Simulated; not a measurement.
`CCC1=CS1` + H₂ → `CC1=CS1` + CH₄  (hydrogenolysis of a C–C bond)

Computed with an electronic-structure code on PBE0-D4/def2-TZVP structures; ΔE is electronic, products minus reactants. CCSD(T)/CBS adds triple-zeta CCSD(T) − MP2 to the extrapolated MP2 energy (def2 sets, frozen cores). This one scheme is used for every species. DFT in def2-TZVPP. Each species was taken in one conformer, which may not be the lowest.

`CCC1=CS1`:

```xyz
11

C     0.282   -1.424   -0.057
C    -0.632   -0.277   -0.460
C    -0.179    1.015    0.054
C     0.614    1.774    0.703
S    -0.748    2.765   -0.022
H    -0.091   -2.367   -0.460
H     0.336   -1.518    1.029
H     1.294   -1.270   -0.435
H    -0.709   -0.197   -1.551
H    -1.655   -0.442   -0.105
H     1.489    1.942    1.304
```

H₂:

Z-matrix (Å, degrees):
```
H
H 1 0.746
```

`CC1=CS1`:

```xyz
8

C     0.288   -0.378   -1.018
C    -0.041    0.202    0.278
C    -0.540    0.195    1.450
S     0.220    1.827    1.110
H    -0.163    0.214   -1.819
H    -0.072   -1.407   -1.085
H     1.371   -0.365   -1.171
H    -1.063   -0.288    2.255
```

CH₄:

Z-matrix (Å, degrees):
```
C
H 1 1.090
H 1 1.090 2 109.5
H 1 1.090 2 109.5 3 -120.0
H 1 1.090 2 109.5 3 120.0
```

```json
{"level": "PBE-D4", "ΔE (kcal/mol)": "-16.0", "difference from CCSD(T)/CBS": "-0.1"}
{"level": "r2SCAN-D4", "ΔE (kcal/mol)": "-16.6", "difference from CCSD(T)/CBS": "-0.7"}
{"level": "PBE0-D4", "ΔE (kcal/mol)": "-16.4", "difference from CCSD(T)/CBS": "-0.5"}
{"level": "ωB97X-V", "ΔE (kcal/mol)": "-16.3", "difference from CCSD(T)/CBS": "-0.4"}
{"level": "ωB97M-V", "ΔE (kcal/mol)": "-16.5", "difference from CCSD(T)/CBS": "-0.6"}
{"level": "B2PLYP", "ΔE (kcal/mol)": "-17.6", "difference from CCSD(T)/CBS": "-1.7"}
{"level": "PBE", "ΔE (kcal/mol)": "-17.2", "difference from CCSD(T)/CBS": "-1.3"}
{"level": "HF/def2-TZVPP", "ΔE (kcal/mol)": "-20.2", "difference from CCSD(T)/CBS": "-4.3"}
{"level": "MP2/def2-TZVPP", "ΔE (kcal/mol)": "-15.1", "difference from CCSD(T)/CBS": "0.8"}
{"level": "CCSD/def2-TZVPP", "ΔE (kcal/mol)": "-16.9", "difference from CCSD(T)/CBS": "-1.0"}
{"level": "CCSD(T)/def2-TZVPP", "ΔE (kcal/mol)": "-16.0", "difference from CCSD(T)/CBS": "-0.1"}
{"level": "HF/def2-QZVPP", "ΔE (kcal/mol)": "-20.2", "difference from CCSD(T)/CBS": "-4.3"}
{"level": "MP2/def2-QZVPP", "ΔE (kcal/mol)": "-15.0", "difference from CCSD(T)/CBS": "0.9"}
{"level": "HF/CBS(def2)", "ΔE (kcal/mol)": "-20.2", "difference from CCSD(T)/CBS": "-4.3"}
{"level": "MP2/CBS(def2)", "ΔE (kcal/mol)": "-14.9", "difference from CCSD(T)/CBS": "1.0"}
{"level": "CCSD/CBS(def2)", "ΔE (kcal/mol)": "-16.7", "difference from CCSD(T)/CBS": "-0.8"}
{"level": "CCSD(T)/CBS", "ΔE (kcal/mol)": "-15.9", "difference from CCSD(T)/CBS": "0"}
```

Largest T1 diagnostic among the species: 0.011.

The D4 term adds +1.9 kcal/mol with B3LYP and +1.1 kcal/mol with PBE0; it sums over pairs of atoms, weighted by their polarisabilities, and B3LYP, whose exchange is more repulsive, gets the larger term. In def2-TZVPP, CCSD(T) changes the Hartree–Fock value by +4.2 kcal/mol (the triples alone add +0.9 kcal/mol) and MP2 changes it by +5.1 kcal/mol.

B3LYP here is the variant with VWN-RPA as its local correlation; programs differ in this.

CCSD(T)/CBS has its own doubt, a few kJ/mol and more with outer-core shells, so smaller differences from it don't rank the levels.

Wall times of runs on species here (2 to 11 atoms): B97M-V/def2-TZVPP single point (3 runs), 0.15 to 8 s each on 2 threads; PBE0-D4/def2-TZVPP single point (4 runs), 0.05 to 2.1 s each on 2 to 4 threads; r2SCAN-D4/def2-TZVPP single point (4 runs), 0.2 to 4 s each on 2 to 4 threads; wB97X-V/def2-TZVPP single point (4 runs), 0.15 to 6.5 s each on 2 to 4 threads; PBE0-D4/def2-TZVP relaxation (4 runs), 0.15 to 21 s each on 2 to 4 threads; CCSD(T)/def2-TZVPP single point (4 runs), 0.1 s to 1.8 min each on 2 to 4 threads. The processor was Arm Neoverse V2 (where recorded). Some hosts were shared, so the times are rough. The program was a development build.
